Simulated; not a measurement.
Input (RI-MP2/aug-cc-pVQZ):
A basis named .json is the Basis Set Exchange file of that set.

Input:
```yaml
crystal:
  periodic: [false, false, false]
  atoms:
    - {symbol: C, position_ang: [-0.00000000, -0.00000000, 0.00000000]}
    - {symbol: C, position_ang: [-0.00517784, -0.00003491, 1.30012584]}
    - {symbol: C, position_ang: [0.00517784, 0.00003491, -1.30012584]}
    - {symbol: H, position_ang: [-0.01084802, 0.92621741, 1.86315371]}
    - {symbol: H, position_ang: [-0.00399217, -0.92631746, 1.86313127]}
    - {symbol: H, position_ang: [0.93368018, 0.00347788, -1.85945350]}
    - {symbol: H, position_ang: [-0.91884000, -0.00337783, -1.86683148]}
basis:
  gaussian:
    orbitals: aug-cc-pVQZ
    fitting: {mean_field: def2-universal-jkfit, correlation: aug-cc-pVQZ-RIFIT.json}
total_charge: 1
magnetization: {spin_polarized: true, initial_magnetization: 1}
correlation: {method: mp2, electrons: outside_noble_gas}
```

End of the output:

```
integrals: 0.58 GiB planned
297 factors; integrals over basis functions are off by at most 3.7e0 eV
mean field: 1.45 GiB planned
mean field evaluation 1: about -3141.6237 eV, gradient 2.5e1 eV
mean field evaluation 2: about -3144.8149 eV, gradient 8.8e0 eV
mean field evaluation 4: about -3145.3996 eV, gradient 1.2e0 eV
mean field evaluation 8: about -3145.4533 eV, gradient 3.5e-2 eV
mean field evaluation 16: about -3143.1390 eV, gradient 9.4e0 eV
mean field evaluation 32: about -3145.4535 eV, gradient 3.6e-4 eV
mean field -3145.45350925 eV, -115.5932844000 hartree, gradient 6.1e-6 eV, S^2 0.808882; 6 other end points of the search recorded, 0 dependent functions left out
3 core orbitals not correlated
824 factors; their error is unknown
reference -3145.45350925 eV, -115.5932844000 hartree; 8, 7 occupied and 413, 414 virtual orbitals, 824 factors
second order -12.05884693 eV of doubles, -0.00000000 eV of singles
Total energy: -3157.51235618 eV, -116.0364388509 hartree
```

This state (charge 1, doublet) is run at the relaxed geometry of the species with charge 0 and multiplicity 1.
